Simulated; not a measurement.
System: fcc Cu. Method: r²SCAN (plane waves, PAW).

Run with plane-wave cutoff 600 eV, 30×30×30 k mesh, Fermi–Dirac smearing of a width set by the program, no spin polarisation, scalar-relativistic PAW data made under PBE.

Computed at the level's own relaxed cell.

Hill averages of the elastic tensor: K = 162.7 GPa, G = 59.2 GPa. Volume 11.439 Å³/atom, mean atomic mass 63.546 u.

Work out the density, the sound velocities of a polycrystal and the elastic Debye temperature, and Pugh's ratio at this level.

ρ = 1.66054 × 63.546/11.439 = 9.225 g/cm³. v_l = √[(K + 4G/3)/ρ] = 5.118 km/s and v_t = √(G/ρ) = 2.533 km/s. The mean follows from 3/v_m³ = 1/v_l³ + 2/v_t³: v_m = 2.843 km/s. Θ_D = (ħ/k_B) v_m (6π²/V)^(1/3) = 76.38 K Å s/km × 2.843 × 1.7299 Å⁻¹ = 376 K, counting all atoms of the cell. K/G = 2.75, to be set beside Pugh's rough bound of 1.75 between brittle and ductile metals.
